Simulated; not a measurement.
The input, for the program:

```yaml
crystal:
  periodic: [false, false, false]
  atoms:
    - {symbol: B, position_ang: [0.000000, -0.942503, 1.578277]}
    - {symbol: Ge, position_ang: [0.000000, 0.265030, 0.028430]}
    - {symbol: C, position_ang: [0.000000, -0.754527, -1.592575]}
basis:
  gaussian: {orbitals: 6-31G}
magnetization: {spin_polarized: false, initial_magnetization: 5}
hamiltonian: {xc: {name: r2SCAN}}
correlation: {method: sc_nevpt2, electrons: outside_noble_gas}
```

```sh
$ dft run in.yaml --threads 1 --pin off --events-out ev --progress --plain --max-ram 2393MiB
```

One thing in this input was set wrong on purpose, beside settings that are merely unusual. What is the gravest fault, and what does the program do?

Method needs an active space. How the run ends: refused.
```
Error: this correlation method needs an active space: name one as the reference
```

The CCSD(T)/6-31G run behind this (3 atoms in its input) lasted 0.03 s of wall time on one thread of Arm Neoverse V1. The host was shared with other jobs. The program was a development build.
